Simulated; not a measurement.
Input (B3LYP-D3(BJ)/def2-TZVP):

Input:
```yaml
crystal:
  periodic: [false, false, false]
  atoms:
    - {symbol: O, position_ang: [-1.02026701, -0.72945287, -0.00532109]}
    - {symbol: C, position_ang: [0.00484110, -0.10865069, 0.00791303]}
    - {symbol: O, position_ang: [1.20143123, -0.17236891, 0.01599778]}
    - {symbol: H, position_ang: [-0.28980616, 1.06613642, 0.01763952]}
basis:
  gaussian:
    orbitals: def2-TZVP
hamiltonian:
  xc: b3lyp
  dispersion: d3bj
magnetization: {spin_polarized: true, initial_magnetization: 1}
relax: {f_tol: 0.002, max_steps: 150}
```

End of the output:

```
integrals: 0.02 GiB planned
526 factors; their error is unknown
mean field: 0.27 GiB planned
mean field -5147.43903089 eV, -189.1648953258 hartree, gradient 2.3e-5 eV, S^2 0.756217; 0 other end points of the search recorded, 0 dependent functions left out
the calculation of the forces begins
reference -5147.43920355 eV, -189.1649016709 hartree; 12, 11 occupied and 87, 88 virtual orbitals, 526 factors
relax step   4: F+E_penalty+E_count = -5147.50351953 eV  Δ(F+E_penalty+E_count) = -3.043e-3 eV  max|allowed force component| = 4.045e-1 eV/Å  Δτ_max = 0.0105 Å  (38 SCF iters, accepted)
these checks for a lower state are left out or cut short: starts, cluster_reference, orbital_swaps, neighbouring_geometries, increment
integrals: 0.02 GiB planned
526 factors; their error is unknown
mean field: 0.27 GiB planned
mean field -5147.43465863 eV, -189.1647346482 hartree, gradient 1.0e-5 eV, S^2 0.756126; 0 other end points of the search recorded, 0 dependent functions left out
the calculation of the forces begins
reference -5147.43483102 eV, -189.1647409832 hartree; 12, 11 occupied and 87, 88 virtual orbitals, 526 factors
relax step   5: F+E_penalty+E_count = -5147.49911740 eV  Δ(F+E_penalty+E_count) = +4.402e-3 eV  max|allowed force component| = 4.449e-1 eV/Å  Δτ_max = 0.0372 Å  (38 SCF iters, rejected (line search))
these checks for a lower state are left out or cut short: starts, cluster_reference, orbital_swaps, neighbouring_geometries, increment
integrals: 0.02 GiB planned
526 factors; their error is unknown
mean field: 0.27 GiB planned
mean field evaluation 64: about -5147.4443 eV, gradient 1.5e-5 eV
mean field -5147.44429717 eV, -189.1650888580 hartree, gradient 1.5e-5 eV, S^2 0.756230; 0 other end points of the search recorded, 0 dependent functions left out
the calculation of the forces begins
reference -5147.44447018 eV, -189.1650952158 hartree; 12, 11 occupied and 87, 88 virtual orbitals, 526 factors
relax step   6: F+E_penalty+E_count = -5147.50878612 eV  Δ(F+E_penalty+E_count) = -5.267e-3 eV  max|allowed force component| = 9.764e-3 eV/Å  Δτ_max = 0.0183 Å  (38 SCF iters, accepted)
these checks for a lower state are left out or cut short: starts, cluster_reference, orbital_swaps, neighbouring_geometries, increment
integrals: 0.02 GiB planned
526 factors; their error is unknown
mean field: 0.27 GiB planned
mean field -5147.44429953 eV, -189.1650889446 hartree, gradient 3.2e-5 eV, S^2 0.756233; 0 other end points of the search recorded, 0 dependent functions left out
the calculation of the forces begins
reference -5147.44447254 eV, -189.1650953027 hartree; 12, 11 occupied and 87, 88 virtual orbitals, 526 factors
relax step   7: F+E_penalty+E_count = -5147.50878777 eV  Δ(F+E_penalty+E_count) = -1.647e-6 eV  max|allowed force component| = 2.687e-4 eV/Å  Δτ_max = 0.0002 Å  (27 SCF iters, accepted)
integrals: 0.02 GiB planned
526 factors; their error is unknown
mean field: 0.27 GiB planned
mean field evaluation 96: about -5147.2664 eV, gradient 1.4e0 eV
mean field -5147.44429953 eV, -189.1650889446 hartree, gradient 3.2e-5 eV, S^2 0.756233; 5 other end points of the search recorded, 0 dependent functions left out
the calculation of the forces begins
reference -5147.44447254 eV, -189.1650953027 hartree; 12, 11 occupied and 87, 88 virtual orbitals, 526 factors
Total energy: -5147.50896078 eV, -189.1674652019 hartree
Atom 0 at    -1.038764    -0.730494    -0.005858 Å, force     0.000269     0.000157     0.000011 eV/Å
Atom 1 at    -0.000125    -0.088889     0.008148 Å, force    -0.000064    -0.000133    -0.000021 eV/Å
Atom 2 at     1.218369    -0.164662     0.015800 Å, force    -0.000219     0.000012     0.000006 eV/Å
Atom 3 at    -0.283282     1.039709     0.018140 Å, force     0.000015    -0.000036     0.000004 eV/Å
Dipole moment:    -0.080831     0.321953     0.002851 e Å
```
